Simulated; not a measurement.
# [BH2F2]− (SMILES F[BH2-]F) at 6 levels

Wanted: a comparison of 6 runs (HSE06/STO-3G, UB3LYP/STO-3G, UPBE/STO-3G, UPBE0/STO-3G, UCCSD(T)/STO-3G, FCI/STO-3G) of [BH2F2]−. 

Program for the calculation: unnamed code.

2 further runs of the same task are left out: 1 that didn't finish, 1 set aside as unsound or not needed.

**1. Starting point**

[BH2F2]− has 5 atoms, charge -1, and is taken as a singlet. SMILES: `F[BH2-]F`. The H4–B2 distance was set to 2.451 Å, away from the relaxed value. At this shape a bond of the SMILES string is far longer than usual.

Bond lengths: F1–B2 1.425 Å, B2–F3 1.425 Å, B2–H5 1.225 Å. Angles: F1–B2–F3 107.4°, F1–B2–H5 109.1°, F3–B2–H5 109.1°.

**2. A single-point energy at HSE06/STO-3G (run 1)**

Contents of input.yaml:

```yaml
crystal:
  periodic: [false, false, false]
  atoms:
    - {symbol: F, position_ang: [-0.971498, 1.198839, 1.446001]}
    - {symbol: B, position_ang: [0.239002, 0.588609, 1.006731]}
    - {symbol: F, position_ang: [0.613052, -0.372991, 1.989491]}
    - {symbol: H, position_ang: [-0.171950, -0.560090, -1.118950]}
    - {symbol: H, position_ang: [1.113282, 1.442989, 0.928011]}
basis:
  gaussian: {orbitals: STO-3G}
accuracy: high
total_charge: -1
hamiltonian: {xc: hse06}
```

Started as:

```sh
$ dft run input.yaml --threads 1 --pin off --max-ram 2610MiB --events-out events.jsonl --progress --plain --runs-dir runs
```

Log:

```text
Warning: RAYON_NUM_THREADS=1 ignored (pool sized by the plan → 1); use --threads N
Functional definition: HSE06
  name "HSE06"
  parameter a = 0.25
  parameter omega = 0.11/bohr
  exchange = pbe_x - a*pbe_x_sr(omega) + a*exact_x_sr(omega)
  correlation = pbe_c
297 factors; integrals over basis functions are off by at most 3.2e-8 eV
49 factors; integrals over basis functions are off by at most 3.4e-10 eV
mean field evaluation 1: about -6040.1129 eV, gradient 2.1e1 eV
mean field evaluation 2: about -6026.7629 eV, gradient 3.2e1 eV
mean field evaluation 4: about -6044.3125 eV, gradient 4.1e0 eV
mean field evaluation 8: about -6044.4396 eV, gradient 3.5e-1 eV
mean field evaluation 16: about -6044.4098 eV, gradient 2.2e-4 eV
mean field -6044.40983924 eV, -222.1279645441 hartree, gradient 1.1e-8 eV, S^2 0.000000; 0 other end points of the search recorded, 0 dependent functions left out
reference -6044.40984078 eV, -222.1279646004 hartree; 13, 13 occupied and 4, 4 virtual orbitals, 297 factors
Total energy: -6044.40984078 eV, -222.1279646004 hartree
```

Run time: 1.2 s. Hardware: 1 thread of Arm Neoverse V1, shared host; peak memory 0.091 GiB.

**3. The energy at UB3LYP/STO-3G (run 2)**

Contents of run.yaml:

```yaml
crystal:
  periodic: [false, false, false]
  atoms:
    - {symbol: F, position_ang: [-0.971498, 1.198839, 1.446001]}
    - {symbol: B, position_ang: [0.239002, 0.588609, 1.006731]}
    - {symbol: F, position_ang: [0.613052, -0.372991, 1.989491]}
    - {symbol: H, position_ang: [-0.171950, -0.560090, -1.118950]}
    - {symbol: H, position_ang: [1.113282, 1.442989, 0.928011]}
basis:
  gaussian: {orbitals: STO-3G}
hamiltonian: {xc: {name: B3LYP}}
accuracy: high
magnetization: {spin_polarized: true}
total_charge: -1
```

Started as:

```sh
$ dft run run.yaml --threads 1 --pin off --max-ram 2610MiB --events-out events.jsonl --progress --plain --runs-dir runs
```

Log:

```text
Warning: RAYON_NUM_THREADS=1 ignored (pool sized by the plan → 1); use --threads N
Functional definition: B3LYP
  name "B3LYP"
  parameter a0 = 0.2
  parameter ax = 0.72
  parameter ac = 0.81
  exchange = (1 - a0 - ax)*slater_x + ax*b88_x + a0*exact_x
  correlation = (1 - ac)*vwn_rpa_c + ac*lyp_c
297 factors; integrals over basis functions are off by at most 3.2e-8 eV
mean field evaluation 1: about -6045.6961 eV, gradient 1.5e1 eV
mean field evaluation 2: about -6032.5223 eV, gradient 2.3e1 eV
mean field evaluation 4: about -6049.9834 eV, gradient 2.4e0 eV
mean field evaluation 8: about -6050.0717 eV, gradient 9.6e-2 eV
mean field evaluation 16: about -6050.0338 eV, gradient 3.8e-6 eV
mean field evaluation 32: about -6050.0384 eV, gradient 3.3e-3 eV
mean field -6050.03837494 eV, -222.3348094158 hartree, gradient 1.8e-8 eV, S^2 0.070772; 3 other end points of the search recorded, 0 dependent functions left out
reference -6050.03839851 eV, -222.3348102818 hartree; 13, 13 occupied and 4, 4 virtual orbitals, 297 factors
Total energy: -6050.03839851 eV, -222.3348102818 hartree
```

It took 3.9 s on 1 thread of Arm Neoverse V1, shared host; peak memory 0.12 GiB.

Runs 3 to 5 aren't shown in full; the table further down has their settings and results.

**4. A single-point energy at FCI/STO-3G (run 6)**

Contents of job.yaml:

```yaml
crystal:
  periodic: [false, false, false]
  atoms:
    - {symbol: F, position_ang: [-0.971498, 1.198839, 1.446001]}
    - {symbol: B, position_ang: [0.239002, 0.588609, 1.006731]}
    - {symbol: F, position_ang: [0.613052, -0.372991, 1.989491]}
    - {symbol: H, position_ang: [-0.171950, -0.560090, -1.118950]}
    - {symbol: H, position_ang: [1.113282, 1.442989, 0.928011]}
basis:
  gaussian: {orbitals: STO-3G}
correlation: {method: fci, frozen_orbitals: {B: 1, F: 1, H: 0}}
magnetization: {spin_polarized: false}
total_charge: -1
accuracy: high
```

Started as:

```sh
$ dft run job.yaml --threads 1 --pin off --max-ram 2610MiB --events-out events.jsonl --progress --plain --runs-dir runs
```

Log:

```text
Warning: RAYON_NUM_THREADS=1 ignored (pool sized by the plan → 1); use --threads N
Functional definition: HF
  name "HF"
  exchange = exact_x
  correlation = 0
297 factors; integrals over basis functions are off by at most 3.2e-8 eV
mean field evaluation 1: about -6020.0033 eV, gradient 2.2e1 eV
mean field evaluation 2: about -6020.0737 eV, gradient 2.2e1 eV
mean field evaluation 4: about -6023.2326 eV, gradient 1.6e0 eV
mean field evaluation 8: about -6023.2426 eV, gradient 9.6e-2 eV
mean field -6023.24270419 eV, -221.3500866784 hartree, gradient 1.8e-8 eV, S^2 0.000000; 0 other end points of the search recorded, 0 dependent functions left out; unrestricted orbitals would lower it
mean field evaluation 16: about -6023.5514 eV, gradient 9.0e0 eV
3 core orbitals not correlated: weight in the atoms' cores, before any rotation towards them, 1.000 or more for the frozen orbitals, at most 0.000 for the correlated occupied ones
reference -6023.24270419 eV, -221.3500866784 hartree; 10, 10 occupied and 4, 4 virtual orbitals, 297 factors
state -6026.88482252 eV, -221.4839320583 hartree
Total energy: -6026.88482252 eV, -221.4839320583 hartree
```

Wall time 3.3 s (1 thread of Arm Neoverse V1, shared host); peak memory 0.14 GiB.

**5. Overview of the runs**

```
run            level  frozen core orbitals  energy (Eh)  wall time
  1     HSE06/STO-3G                     –  -222.127965      1.2 s
  2    UB3LYP/STO-3G                     –  -222.334810      3.9 s
  3      UPBE/STO-3G                     –  -222.108912      1.6 s
  4     UPBE0/STO-3G                     –  -222.136976      2.9 s
  5  UCCSD(T)/STO-3G                     3  -221.482599     0.32 s
  6       FCI/STO-3G                     3  -221.483932      3.3 s
```

**6. What came out**

```
                                          quantity          value
                               run 6: total energy  -221.48393 Eh
run 6: correlation energy (3 core orbitals frozen)     -133.8 mEh
```

In words: Against full CI in this basis: UCCSD(T) +1.3 mEh. Totals of different functionals can't be ranked against each other. In runs 1, 2, 3, 4, 5, 6 the basis is minimal, so the values are rough. Spin contamination of the reference: run 5 ⟨S²⟩ = 0.69, run 4 ⟨S²⟩ = 0.14. Where it is this large, the reference is a mixture of spin states, and values that rest on it are in doubt. All runs together took 13 s, the longest 3.9 s.
